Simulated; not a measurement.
# NH₃ (triplet): trial inputs and their diagnosis at distance H1–H2 along a hydrogen transfer = 1.046 Å

2 inputs are run for NH₃ (triplet) as typed; the log has to tell whether the result can be used and what must change.

Program: an electronic-structure code, Gaussian basis. Level of theory: the settings change from run to run. These are calculated values, not measurements.

6 further runs of the same task are left out: 6 that didn't finish.

## Step 1: The system

The geometry derives from fragments relaxed apart (PBE0/def2-TZVP) and kept rigid, so it is no stationary point. A hydrogen atom is moved between rigid fragments.

4 atoms, charge 0, spin multiplicity 3.

Atoms are counted from 1 here; the program's logs count them from 0.

Bond lengths: H2–N3 1.265 Å, N3–H4 1.040 Å. Angles: H2–N3–H4 105.0°.

## Step 2: Try 1

in.yaml reads:

```yaml
crystal:
  periodic: [false, false, false]
  atoms:
    - {symbol: H, position_ang: [-2.115282, 0.059434, 0.000000]}
    - {symbol: H, position_ang: [-1.069282, 0.059434, 0.000000]}
    - {symbol: N, position_ang: [0.195718, 0.059434, 0.000000]}
    - {symbol: H, position_ang: [0.464799, -0.944792, 0.000000]}
basis:
  gaussian: {orbitals: 6-31G}
magnetization: {spin_polarized: false, initial_magnetization: 2}
correlation: {method: mp4, electrons: outside_noble_gas}
```

Started as:

```
$ dft run in.yaml --threads 1 --pin off --events-out ev --progress --plain --max-ram 2393MiB
```

Output:

```text
Error: YAML parse error: error: line 11 column 23: unknown variant `mp4`, expected one of mp2, rpa, ccsd, ccsd_t, bccd, bccd_t, ccsdt, ccsdt_q, ccsdt_q_b, ccsdtq, fci, sc_nevpt2, fic_nevpt4_sd, fic_mrcisd_q, fic_mrcisd_q_relaxed
  --> <input>:11:23
   |
 9 |   gaussian: {orbitals: 6-31G}
10 | magnetization: {spin_polarized: false, initial_magnetization: 2}
11 | correlation: {method: mp4, electrons: outside_noble_gas}
   |                       ^ unknown variant `mp4`, expected one of mp2, rpa, ccsd, ccsd_t, bccd, bccd_t, ccsdt, ccsdt_q, ccsdt_q_b, ccsdtq, fci, sc_nevpt2, fic_nevpt4_sd, fic_mrcisd_q, fic_mrcisd_q_relaxed
```

It took 0.03 s on 1 thread of Arm Neoverse V2, shared host.

**Diagnosis.** The run was refused. The method's name isn't one that the program knows. Fix: name one from the list in the message.

## Step 3: Try 2

in.yaml reads:

```yaml
crystal:
  periodic: [false, false, false]
  atoms:
    - {symbol: H, position_ang: [-2.115282, 0.059434, 0.000000]}
    - {symbol: H, position_ang: [-1.069282, 0.059434, 0.000000]}
    - {symbol: N, position_ang: [0.195718, 0.059434, 0.000000]}
    - {symbol: H, position_ang: [0.464799, -0.944792, 0.000000]}
basis:
  gaussian: {orbitals: 6-31G}
magnetization: {spin_polarized: false, initial_magnetization: 2}
correlation: {active_space: {window: {electrons: 4, orbitals: 4}, states: [{multiplicity: 3, weights: [1, 1]}], root: 5}}
```

Same command.

Output:

```text
Error: the active space averages no state 5, counted from zero
```

Wall time 0.03 s (1 thread of Arm Neoverse V2, shared host).

Diagnosis: The run was refused. The root asked for lies beyond the states averaged. Fix: average more states or name a lower root.

## Step 4: How the runs ended

```
try              level    ended                                               cause    time
  1        'mp4'/6-31G  refused  the method's name isn't one that the program knows  0.03 s
  2  CASSCF(4,4)/6-31G  refused  the root asked for lies beyond the states averaged  0.03 s
```

2 refused.
